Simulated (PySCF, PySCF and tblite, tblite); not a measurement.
# C4H7NO: conformers and averaged spectra, part 3 of 4

PySCF and tblite. Atoms count from 0. Earlier steps stand in the parts before.

## Step 17: Shieldings, conformer 5: PBE0/pcSseg-1

What the job is given:

```
{"job": {"xc": "PBE0", "basis": "pcSseg-1", "kind": "nmr", "pop": false}, "charge": 0, "multiplicity": 1}
C      1.731695     0.300742     0.296467
O      0.933202     0.107130    -0.832196
C     -0.140344    -0.755860    -0.658148
C     -1.238554    -0.219867     0.270811
C     -1.735125     1.090882    -0.125949
N     -2.125108     2.132879    -0.443171
H      2.606995     0.885937    -0.015930
H      1.215325     0.865073     1.095925
H      2.084167    -0.660269     0.720989
H     -0.565648    -0.927705    -1.658125
H      0.189552    -1.737089    -0.258340
H     -0.879601    -0.151172     1.310264
H     -2.080942    -0.930196     0.279674
```

The log of the run:

```text
coarse grid: 10832 points
cycle   1  E = -286.0807840786  dE =  6.768e-01  |g| = 6.297e-01  |ddm| = 3.096e+00
cycle   2  E = -285.8777580333  dE =  2.030e-01  |g| = 1.177e+00  |ddm| = 1.513e+00
cycle   3  E = -286.1574404697  dE = -2.797e-01  |g| = 1.850e-01  |ddm| = 1.018e+00
cycle   4  E = -286.1635322965  dE = -6.092e-03  |g| = 7.941e-02  |ddm| = 1.638e-01
cycle   5  E = -286.1647321290  dE = -1.200e-03  |g| = 1.348e-02  |ddm| = 5.800e-02
cycle   6  E = -286.1647708539  dE = -3.872e-05  |g| = 3.188e-03  |ddm| = 1.207e-02
cycle   7  E = -286.1647729701  dE = -2.116e-06  |g| = 6.019e-04  |ddm| = 2.532e-03
final grid: 104640 points
cycle   8  E = -286.2103505563  dE = -2.293e-05  |g| = 1.062e-02  |ddm| = 2.318e-02
cycle   9  E = -286.2103338082  dE =  1.675e-05  |g| = 1.457e-02  |ddm| = 1.480e-02
cycle  10  E = -286.2103719369  dE = -3.813e-05  |g| = 1.290e-03  |ddm| = 8.875e-03
cycle  11  E = -286.2103722961  dE = -3.592e-07  |g| = 1.551e-04  |ddm| = 1.254e-03
cycle  12  E = -286.2103722972  dE = -1.112e-09  |g| = 1.381e-04  |ddm| = 1.768e-04
cycle  13  E = -286.2103723008  dE = -3.636e-09  |g| = 4.885e-05  |ddm| = 1.058e-04
cycle  14  E = -286.2103723013  dE = -5.102e-10  |g| = 6.285e-06  |ddm| = 3.983e-05
converged SCF energy = -286.2103723013

GIAO shielding tensors (ppm)
atom      isotropic    diamagn.    paramagn.     s11        s22        s33       span
  0 C      128.918     246.127    -117.208     93.048    111.993    181.713     88.665
  1 O      316.860     394.734     -77.874    276.474    320.431    353.674     77.200
  2 C      116.095     243.239    -127.144     87.471    100.700    160.115     72.643
  3 C      168.560     251.219     -82.659    146.377    170.457    188.846     42.468
  4 C       62.411     259.612    -197.201    -54.354    -50.102    291.689    346.043
  5 N      -42.688     339.357    -382.045   -222.884   -211.132    305.953    528.836
  6 H       27.508      28.482      -0.974     23.805     25.088     33.630      9.825
  7 H       27.864      30.753      -2.889     23.592     26.720     33.281      9.689
  8 H       28.653      29.314      -0.662     25.021     26.237     34.700      9.679
  9 H       27.279      28.991      -1.712     22.517     26.861     32.457      9.940
 10 H       28.216      29.825      -1.609     23.449     28.050     33.150      9.700
 11 H       28.585      30.189      -1.604     25.060     27.813     32.882      7.823
 12 H       29.539      27.678       1.861     24.641     28.108     35.869     11.228
```

Wall time 10 s (1 thread of Arm Neoverse V2, shared host); peak memory 0.72 GiB.

In short: HOMO -7.97 eV, LUMO 0.49 eV; dipole 4.76 D.

## Step 18: Single-point energy, conformer 5: PBE0/def2-TZVP

The job, as its differences from that of step 17:

```diff
@@ -1,2 +1,2 @@
-{"job": {"xc": "PBE0", "basis": "pcSseg-1", "kind": "nmr", "pop": false}, "charge": 0, "multiplicity": 1}
+{"job": {"xc": "PBE0", "basis": "def2-TZVP", "kind": "sp"}, "charge": 0, "multiplicity": 1}
 C      1.731695     0.300742     0.296467
```

The log of the run:

```text
coarse grid: 10832 points
cycle   1  E = -286.2732121018  dE =  6.676e-01  |g| = 6.480e-01  |ddm| = 2.630e+00
cycle   2  E = -286.0547270885  dE =  2.185e-01  |g| = 1.222e+00  |ddm| = 1.983e+00
cycle   3  E = -286.3535211059  dE = -2.988e-01  |g| = 1.848e-01  |ddm| = 1.438e+00
cycle   4  E = -286.3591818465  dE = -5.661e-03  |g| = 9.163e-02  |ddm| = 1.699e-01
cycle   5  E = -286.3607843125  dE = -1.602e-03  |g| = 1.674e-02  |ddm| = 7.870e-02
cycle   6  E = -286.3608422530  dE = -5.794e-05  |g| = 3.363e-03  |ddm| = 1.594e-02
cycle   7  E = -286.3608445654  dE = -2.312e-06  |g| = 6.770e-04  |ddm| = 3.557e-03
final grid: 104640 points
cycle   8  E = -286.3501307522  dE = -5.714e-05  |g| = 1.047e-02  |ddm| = 9.724e-02
cycle   9  E = -286.3501147929  dE =  1.596e-05  |g| = 1.425e-02  |ddm| = 1.599e-02
cycle  10  E = -286.3501509974  dE = -3.620e-05  |g| = 1.501e-03  |ddm| = 8.332e-03
cycle  11  E = -286.3501514433  dE = -4.460e-07  |g| = 2.886e-04  |ddm| = 1.710e-03
cycle  12  E = -286.3501514494  dE = -6.054e-09  |g| = 2.373e-04  |ddm| = 3.633e-04
cycle  13  E = -286.3501514608  dE = -1.142e-08  |g| = 5.709e-05  |ddm| = 1.848e-04
cycle  14  E = -286.3501514615  dE = -6.955e-10  |g| = 8.100e-06  |ddm| = 6.010e-05
converged SCF energy = -286.3501514615
```

Wall time 12 s (1 thread of Arm Neoverse V2, shared host); peak memory 0.92 GiB.

In short: HOMO -8.00 eV, LUMO 0.38 eV; dipole 4.72 D.

## Step 19: Couplings, conformer 1: B3LYP/pcSseg-1+pcJ-1

What the job is given:

```
{"job": {"xc": "B3LYP", "basis": {"default": "pcSseg-1", "H": "pcJ-1"}, "nuclei": ["H", "F", "P", "Si", "B"], "kind": "j"}, "charge": 0, "multiplicity": 1}
C      1.657259     0.501242     0.270639
O      1.088973    -0.780016     0.263360
C     -0.260118    -0.849639     0.583952
C     -1.207004    -0.476987    -0.568324
C     -1.311838     0.949500    -0.848031
N     -1.404772     2.085909    -1.048932
H      1.427141     1.043481     1.207993
H      2.746448     0.375409     0.197614
H      1.320627     1.124988    -0.576084
H     -0.464732    -1.899499     0.844252
H     -0.499226    -0.231958     1.473125
H     -2.220315    -0.844305    -0.334930
H     -0.876830    -0.997637    -1.482363
```

The log of the run:

```text
coarse grid: 10832 points
cycle   1  E = -286.4122826670  dE =  6.237e-01  |g| = 6.888e-01  |ddm| = 2.827e+00
cycle   2  E = -286.1400441783  dE =  2.722e-01  |g| = 1.340e+00  |ddm| = 1.743e+00
cycle   3  E = -286.4977272772  dE = -3.577e-01  |g| = 2.236e-01  |ddm| = 1.227e+00
cycle   4  E = -286.5069322825  dE = -9.205e-03  |g| = 9.362e-02  |ddm| = 1.943e-01
cycle   5  E = -286.5085924104  dE = -1.660e-03  |g| = 1.964e-02  |ddm| = 7.431e-02
cycle   6  E = -286.5086740484  dE = -8.164e-05  |g| = 4.438e-03  |ddm| = 1.645e-02
cycle   7  E = -286.5086781477  dE = -4.099e-06  |g| = 7.967e-04  |ddm| = 3.357e-03
final grid: 104640 points
cycle   8  E = -286.5662381382  dE = -3.364e-05  |g| = 6.335e-03  |ddm| = 2.073e-02
cycle   9  E = -286.5662325862  dE =  5.552e-06  |g| = 8.322e-03  |ddm| = 8.759e-03
cycle  10  E = -286.5662467183  dE = -1.413e-05  |g| = 1.046e-03  |ddm| = 5.001e-03
cycle  11  E = -286.5662469122  dE = -1.940e-07  |g| = 2.852e-04  |ddm| = 9.877e-04
cycle  12  E = -286.5662469178  dE = -5.597e-09  |g| = 2.269e-04  |ddm| = 2.799e-04
cycle  13  E = -286.5662469287  dE = -1.084e-08  |g| = 3.777e-05  |ddm| = 1.631e-04
cycle  14  E = -286.5662469290  dE = -2.993e-10  |g| = 5.945e-06  |ddm| = 3.418e-05
converged SCF energy = -286.5662469290

Indirect spin-spin couplings (Hz)
  i      j    bonds     total        FC       PSO       DSO        SD
  6 H    7 H    2    -13.387   -13.142     2.168    -2.413         -
  6 H    8 H    2     -9.819    -9.672     1.956    -2.103         -
  6 H    9 H    4     -0.571    -0.276     1.331    -1.627         -
  6 H   10 H    4      0.448     0.150    -1.599     1.897         -
  6 H   11 H    5     -0.247    -0.057     0.968    -1.159         -
  6 H   12 H    5     -0.283    -0.046     1.119    -1.355         -
  7 H    8 H    2    -12.545   -12.341     2.139    -2.344         -
  7 H   10 H    4     -0.585    -0.269     1.414    -1.730         -
  7 H   11 H    5     -0.422    -0.166     1.368    -1.624         -
  8 H    9 H    4     -1.060    -0.696     1.745    -2.109         -
  8 H   10 H    4      0.335     0.500     0.486    -0.650         -
  8 H   11 H    5     -0.572    -0.371     1.064    -1.264         -
  9 H   10 H    2    -14.119   -14.013     1.784    -1.890         -
  9 H   11 H    3      5.140     5.090    -0.166     0.216         -
  9 H   12 H    3      3.200     3.272     0.429    -0.501         -
 10 H   11 H    3      0.782     0.850     0.448    -0.517         -
 10 H   12 H    3     12.346    12.726     2.313    -2.694         -
 11 H   12 H    2    -19.756   -19.721     2.037    -2.072         -
```

It took 15 s on 1 thread of Arm Neoverse V2, shared host; peak memory 0.85 GiB.

Key values: HOMO -7.55 eV, LUMO 0.17 eV; dipole 2.89 D.

## Step 20: Couplings, conformer 2: B3LYP/pcSseg-1+pcJ-1

What the job is given:

```
{"job": {"xc": "B3LYP", "basis": {"default": "pcSseg-1", "H": "pcJ-1"}, "nuclei": ["H", "F", "P", "Si", "B"], "kind": "j"}, "charge": 0, "multiplicity": 1}
C     -1.960307    -0.186154     0.111865
O     -1.092530     0.682247    -0.555947
C      0.178914     0.788126    -0.000792
C      1.078084    -0.395441    -0.391212
C      2.421382    -0.269213     0.152372
N      3.479636    -0.138668     0.602478
H     -1.640394    -1.244928     0.054101
H     -2.065706     0.082693     1.181345
H     -2.944839    -0.103231    -0.368977
H      0.623816     1.718896    -0.383261
H      0.133860     0.870772     1.103001
H      1.134684    -0.459435    -1.489463
H      0.649015    -1.345177    -0.033238
```

The log of the run:

```text
coarse grid: 10832 points
cycle   1  E = -286.4140201018  dE =  6.276e-01  |g| = 6.855e-01  |ddm| = 2.847e+00
cycle   2  E = -286.1432301414  dE =  2.708e-01  |g| = 1.339e+00  |ddm| = 1.836e+00
cycle   3  E = -286.4987066753  dE = -3.555e-01  |g| = 2.220e-01  |ddm| = 1.301e+00
cycle   4  E = -286.5077790965  dE = -9.072e-03  |g| = 9.187e-02  |ddm| = 1.908e-01
cycle   5  E = -286.5093845762  dE = -1.605e-03  |g| = 1.989e-02  |ddm| = 7.643e-02
cycle   6  E = -286.5094701061  dE = -8.553e-05  |g| = 3.799e-03  |ddm| = 1.722e-02
cycle   7  E = -286.5094730069  dE = -2.901e-06  |g| = 9.782e-04  |ddm| = 3.015e-03
final grid: 104640 points
cycle   8  E = -286.5670460882  dE = -3.067e-05  |g| = 6.161e-03  |ddm| = 1.756e-02
cycle   9  E = -286.5670410019  dE =  5.086e-06  |g| = 8.016e-03  |ddm| = 8.783e-03
cycle  10  E = -286.5670543742  dE = -1.337e-05  |g| = 1.045e-03  |ddm| = 4.960e-03
cycle  11  E = -286.5670545644  dE = -1.902e-07  |g| = 3.072e-04  |ddm| = 1.012e-03
cycle  12  E = -286.5670545730  dE = -8.582e-09  |g| = 2.258e-04  |ddm| = 2.956e-04
cycle  13  E = -286.5670545837  dE = -1.066e-08  |g| = 3.499e-05  |ddm| = 1.631e-04
cycle  14  E = -286.5670545839  dE = -2.695e-10  |g| = 6.009e-06  |ddm| = 3.596e-05
converged SCF energy = -286.5670545839

Indirect spin-spin couplings (Hz)
  i      j    bonds     total        FC       PSO       DSO        SD
  6 H    7 H    2     -8.772    -8.588     2.077    -2.261         -
  6 H    8 H    2    -12.980   -12.754     2.172    -2.399         -
  6 H    9 H    4     -1.003    -0.634     1.765    -2.134         -
  6 H   10 H    4      0.282     0.413     0.329    -0.461         -
  6 H   12 H    5     -0.196    -0.648    -2.264     2.716         -
  7 H    8 H    2    -13.226   -12.969     2.231    -2.488         -
  7 H    9 H    4     -0.398    -0.110     1.285    -1.573         -
  7 H   10 H    4      0.338     0.063    -1.496     1.771         -
  7 H   11 H    5     -0.260    -0.034     1.204    -1.431         -
  8 H   10 H    4     -0.658    -0.331     1.511    -1.838         -
  8 H   12 H    5     -0.340    -0.182     0.770    -0.929         -
  9 H   10 H    2    -13.652   -13.573     1.737    -1.817         -
  9 H   11 H    3      5.757     5.790     0.229    -0.263         -
  9 H   12 H    3     14.293    14.687     2.341    -2.735         -
 10 H   11 H    3     13.209    13.594     2.323    -2.707         -
 10 H   12 H    3      5.108     5.160     0.253    -0.304         -
 11 H   12 H    2    -18.230   -18.234     1.935    -1.931         -
```

Run time: 15 s. Hardware: 1 thread of Arm Neoverse V2, shared host; peak memory 0.77 GiB.

Key values: HOMO -7.77 eV, LUMO 0.30 eV; dipole 3.76 D.

## Step 21: Couplings, conformer 3: B3LYP/pcSseg-1+pcJ-1

What the job is given:

```
{"job": {"xc": "B3LYP", "basis": {"default": "pcSseg-1", "H": "pcJ-1"}, "nuclei": ["H", "F", "P", "Si", "B"], "kind": "j"}, "charge": 0, "multiplicity": 1}
C     -2.157426     0.414623    -0.231287
O     -1.066683    -0.283995     0.286782
C      0.087397    -0.158459    -0.478944
C      1.180746    -0.954584     0.220510
C      2.453366    -0.891816    -0.482131
N      3.456413    -0.825923    -1.055118
H     -3.008103     0.258935     0.446130
H     -1.956166     1.501741    -0.301380
H     -2.438477     0.053884    -1.240155
H     -0.063084    -0.544672    -1.507918
H      0.396501     0.902510    -0.576323
H      0.865912    -2.006193     0.311024
H      1.311897    -0.569265     1.244037
```

The log of the run:

```text
coarse grid: 10832 points
cycle   1  E = -286.4176395334  dE =  6.380e-01  |g| = 6.808e-01  |ddm| = 2.830e+00
cycle   2  E = -286.1554964609  dE =  2.621e-01  |g| = 1.322e+00  |ddm| = 1.794e+00
cycle   3  E = -286.5011458283  dE = -3.456e-01  |g| = 2.169e-01  |ddm| = 1.245e+00
cycle   4  E = -286.5096657373  dE = -8.520e-03  |g| = 9.203e-02  |ddm| = 1.906e-01
cycle   5  E = -286.5113001617  dE = -1.634e-03  |g| = 1.854e-02  |ddm| = 7.553e-02
cycle   6  E = -286.5113749945  dE = -7.483e-05  |g| = 3.367e-03  |ddm| = 1.545e-02
cycle   7  E = -286.5113773413  dE = -2.347e-06  |g| = 8.876e-04  |ddm| = 2.671e-03
final grid: 104640 points
cycle   8  E = -286.5693363239  dE = -3.037e-05  |g| = 6.592e-03  |ddm| = 1.747e-02
cycle   9  E = -286.5693303454  dE =  5.979e-06  |g| = 8.694e-03  |ddm| = 8.878e-03
cycle  10  E = -286.5693454132  dE = -1.507e-05  |g| = 1.205e-03  |ddm| = 5.288e-03
cycle  11  E = -286.5693456744  dE = -2.612e-07  |g| = 3.414e-04  |ddm| = 1.091e-03
cycle  12  E = -286.5693456877  dE = -1.337e-08  |g| = 2.277e-04  |ddm| = 3.270e-04
cycle  13  E = -286.5693456987  dE = -1.098e-08  |g| = 2.848e-05  |ddm| = 1.687e-04
cycle  14  E = -286.5693456989  dE = -1.822e-10  |g| = 5.591e-06  |ddm| = 2.919e-05
converged SCF energy = -286.5693456989

Indirect spin-spin couplings (Hz)
  i      j    bonds     total        FC       PSO       DSO        SD
  6 H    7 H    2    -12.654   -12.394     2.263    -2.523         -
  6 H    8 H    2    -12.599   -12.339     2.267    -2.527         -
  6 H    9 H    4     -0.808    -0.473     1.540    -1.875         -
  6 H   10 H    4     -0.775    -0.442     1.530    -1.863         -
  6 H   11 H    5     -0.251    -0.096     0.756    -0.911         -
  6 H   12 H    5     -0.249    -0.095     0.741    -0.895         -
  7 H    8 H    2     -9.360    -9.160     2.148    -2.348         -
  7 H    9 H    4      0.708     0.866     0.591    -0.749         -
  7 H   10 H    4      0.470     0.278    -1.235     1.427         -
  7 H   11 H    5     -0.163     0.060     1.170    -1.392         -
  7 H   12 H    5     -0.152    -0.018     0.532    -0.666         -
  8 H    9 H    4      0.479     0.300    -1.187     1.367         -
  8 H   10 H    4      0.709     0.866     0.581    -0.737         -
  8 H   11 H    5     -0.154    -0.017     0.552    -0.688         -
  8 H   12 H    5     -0.164     0.059     1.171    -1.393         -
  9 H   10 H    2     -9.425    -9.400     1.643    -1.668         -
  9 H   11 H    3      5.768     5.820     0.245    -0.296         -
  9 H   12 H    3     14.159    14.551     2.367    -2.758         -
 10 H   11 H    3     14.245    14.637     2.365    -2.757         -
 10 H   12 H    3      5.600     5.653     0.255    -0.308         -
 11 H   12 H    2    -18.792   -18.777     1.971    -1.986         -
```

Run time: 15 s. Hardware: 1 thread of Arm Neoverse V2, shared host; peak memory 0.77 GiB.

In short: HOMO -7.74 eV, LUMO 0.41 eV; dipole 3.89 D.

## Step 22: Couplings, conformer 4: B3LYP/pcSseg-1+pcJ-1

What the job is given:

```
{"job": {"xc": "B3LYP", "basis": {"default": "pcSseg-1", "H": "pcJ-1"}, "nuclei": ["H", "F", "P", "Si", "B"], "kind": "j"}, "charge": 0, "multiplicity": 1}
C     -2.036480     0.152979    -0.676018
O     -0.653713     0.019174    -0.794382
C      0.027568     0.156264     0.408485
C      1.520268     0.128603     0.121244
C      1.967367     1.258109    -0.686008
N      2.323942     2.164009    -1.310834
H     -2.472863     0.021671    -1.675472
H     -2.470599    -0.609103     0.001232
H     -2.322262     1.152758    -0.295147
H     -0.241494     1.103894     0.918552
H     -0.216196    -0.670167     1.108131
H      1.768250    -0.802802    -0.412324
H      2.084583     0.127288     1.067106
```

The log of the run:

```text
coarse grid: 10832 points
cycle   1  E = -286.4131403235  dE =  6.435e-01  |g| = 6.867e-01  |ddm| = 2.835e+00
cycle   2  E = -286.1483792502  dE =  2.648e-01  |g| = 1.325e+00  |ddm| = 1.749e+00
cycle   3  E = -286.4999368227  dE = -3.516e-01  |g| = 2.172e-01  |ddm| = 1.222e+00
cycle   4  E = -286.5083517025  dE = -8.415e-03  |g| = 9.605e-02  |ddm| = 1.952e-01
cycle   5  E = -286.5101239715  dE = -1.772e-03  |g| = 1.902e-02  |ddm| = 7.520e-02
cycle   6  E = -286.5102013218  dE = -7.735e-05  |g| = 3.648e-03  |ddm| = 1.569e-02
cycle   7  E = -286.5102041596  dE = -2.838e-06  |g| = 8.224e-04  |ddm| = 2.887e-03
final grid: 104640 points
cycle   8  E = -286.5683108474  dE = -3.050e-05  |g| = 6.329e-03  |ddm| = 1.684e-02
cycle   9  E = -286.5683055843  dE =  5.263e-06  |g| = 8.219e-03  |ddm| = 8.675e-03
cycle  10  E = -286.5683193939  dE = -1.381e-05  |g| = 1.253e-03  |ddm| = 4.949e-03
cycle  11  E = -286.5683196818  dE = -2.879e-07  |g| = 3.609e-04  |ddm| = 1.066e-03
cycle  12  E = -286.5683196994  dE = -1.757e-08  |g| = 2.154e-04  |ddm| = 3.347e-04
cycle  13  E = -286.5683197090  dE = -9.598e-09  |g| = 2.595e-05  |ddm| = 1.615e-04
cycle  14  E = -286.5683197091  dE = -1.526e-10  |g| = 5.541e-06  |ddm| = 2.802e-05
converged SCF energy = -286.5683197091

Indirect spin-spin couplings (Hz)
  i      j    bonds     total        FC       PSO       DSO        SD
  6 H    7 H    2    -12.590   -12.332     2.250    -2.508         -
  6 H    8 H    2    -12.812   -12.557     2.242    -2.497         -
  6 H    9 H    4     -0.723    -0.390     1.542    -1.875         -
  6 H   10 H    4     -0.858    -0.523     1.538    -1.873         -
  6 H   11 H    5     -0.256    -0.095     0.768    -0.930         -
  6 H   12 H    5     -0.220    -0.004     1.236    -1.452         -
  7 H    8 H    2     -9.116    -8.917     2.143    -2.341         -
  7 H    9 H    4      0.771     0.897     0.415    -0.540         -
  7 H   10 H    4      0.605     0.460    -1.057     1.202         -
  7 H   11 H    5     -0.173    -0.024     0.654    -0.803         -
  7 H   12 H    5     -0.268    -0.116     0.846    -0.998         -
  8 H    9 H    4      0.466     0.251    -1.329     1.544         -
  8 H   10 H    4      0.704     0.897     0.768    -0.961         -
  8 H   11 H    5     -0.177     0.051     1.174    -1.402         -
  8 H   12 H    5     -0.330    -0.164     0.889    -1.054         -
  9 H   10 H    2     -9.768    -9.716     1.702    -1.753         -
  9 H   11 H    3     14.277    14.671     2.364    -2.758         -
  9 H   12 H    3      1.827     1.882     0.316    -0.371         -
 10 H   11 H    3      4.846     4.903     0.285    -0.342         -
 10 H   12 H    3      3.016     3.019     0.043    -0.046         -
 11 H   12 H    2    -18.939   -18.884     2.083    -2.138         -
```

Run time: 16 s. Hardware: 1 thread of Arm Neoverse V2, shared host; peak memory 0.76 GiB.

In short: HOMO -7.67 eV, LUMO 0.29 eV; dipole 4.73 D.

(Part 3 of 4 ends here.)
